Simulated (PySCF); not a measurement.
TDDFT excited states: [C4H12N]+

C₄H₁₂N (charge +1).
SMILES: `[NH2+](CCC)C`

The calculation used TDDFT CAM-B3LYP/def2-SVPD, vertical, gas phase, core orbitals frozen in the response in PySCF. One conformer (not necessarily the lowest) at the GFN2-xTB geometry, without solvent, vibrations or thermal averaging. Torsions of this conformer, `[CH3:1][CH2:2][CH2:3][NH2+:4][CH3:5]`: C1–C2–C3–N4 180°, C2–C3–N4–C5 180°.

What does the calculation give for the low-lying excited states?

```
state  λ (nm)  E (eV)       f  symmetry     main configurations (H = HOMO, L = LUMO)
   S1   141.0    8.80  0.0045        A″                                    H→L (88%)
   S2   136.9    9.06   0.012        A′                                  H-1→L (87%)
   S3   130.7    9.49   0.037        A′                                  H-2→L (91%)
   S4   124.8    9.94   0.017        A″         H→L+3 (59%), H→L+2 (24%), H→L+4 (9%)
   S5   122.7   10.11   0.047        A′                                  H→L+1 (90%)
   S6   121.9   10.17   0.031        A′  H-1→L+3 (61%), H-1→L+2 (19%), H-1→L+4 (12%)
   S7   120.7   10.27   0.028        A″                                H-1→L+1 (86%)
   S8   120.1   10.32   0.034        A″         H-3→L (41%), H→L+2 (34%), H→L+4 (8%)
```

Triplets, Tamm–Dancoff:

```csv
state,E (eV),λ (nm),"main configurations (H = HOMO, L = LUMO)"
T1,8.67,143.0,H→L (82%)
T2,8.92,138.9,H-1→L (85%)
T3,9.30,133.3,H-2→L (88%)
```

The lowest singlet lies at 8.80 eV (141 nm, vacuum ultraviolet) and is very weak; its leading configuration is HOMO→LUMO (88%). The strongest level in the table is S5 at 10.11 eV (123 nm, f = 0.047). Löwdin shares by element: HOMO carbon 51% or more, hydrogen 23% or more (atoms not listed hold the other 26%); LUMO hydrogen 35% or more, nitrogen 16%, carbon 13% or more (atoms not listed hold the other 36%). Orbital energies (eV): HOMO-3 -17.08, HOMO-2 -16.04, HOMO-1 -15.51, HOMO -15.33, LUMO -3.79, LUMO+1 -2.49, LUMO+2 -2.37. Of the 8 states listed, 7 reach f = 0.01 and none stays under 0.0005. Weighted by f, the mean energy of these states is 9.96 eV. Symmetry labels in Cs follow from the direction of the transition dipole and are given only for states with f of 0.002 or more. Singlets were solved by full linear response, triplets in the Tamm–Dancoff approximation.

Run time: the TDDFT CAM-B3LYP/def2-SVPD run behind this (17 atoms in its input) needed 27 s (wall time) on one thread of Arm Neoverse V1, with a peak memory of 0.87 GiB. The host was shared with other jobs.
